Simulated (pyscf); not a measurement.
Single points on ωB97X-D3(BJ)/def2-SVP structures (PySCF, gas phase).

Problem. PBE/def2-TZVP puts the barrier of HO–Ga(Cl)–Cl (SMILES [OH][Ga]([Cl])[Cl]) + H₂ (SMILES [H][H]) → Cl–GaH–Cl (SMILES [Cl][GaH][Cl]) + H₂O (SMILES O) (four-centre exchange; singlet surface; Ga–O, H–H broken, Ga–H, H–O formed) at 18.7 kcal/mol and the reaction energy at +7.2 kcal/mol, from the separated reactants. What do B3LYP-D3(BJ)/def2-TZVP, PBE0-D3(BJ)/def2-TZVP, ωB97M-D3(BJ)/def2-TZVP give on the same structures?

Solution. B3LYP-D3(BJ): ΔE‡ = 22.3 kcal/mol, ΔE = +7.8 kcal/mol; PBE0-D3(BJ): ΔE‡ = 19.1 kcal/mol, ΔE = +6.5 kcal/mol; ωB97M-D3(BJ): ΔE‡ = 22.2 kcal/mol, ΔE = +6.7 kcal/mol. PBE's barrier lies under all of them, by 0.4 to 3.6 kcal/mol. Its reaction energy lies among theirs. On the product side the descent ends in an adduct with a Ga–O contact, 19.9 kcal/mol under the separated species and 33.6 kcal/mol under the saddle at ωB97X-D3(BJ)/def2-TZVP. What is counted as broken (Ga–O) persists as a longer contact in the product adduct; parting that adduct is a step of its own. At the saddle there is also a short Ga–H contact that neither side keeps. One saddle was located; it need not be the lowest between these sides. Elements up to Kr have no core potential and no relativistic terms here.
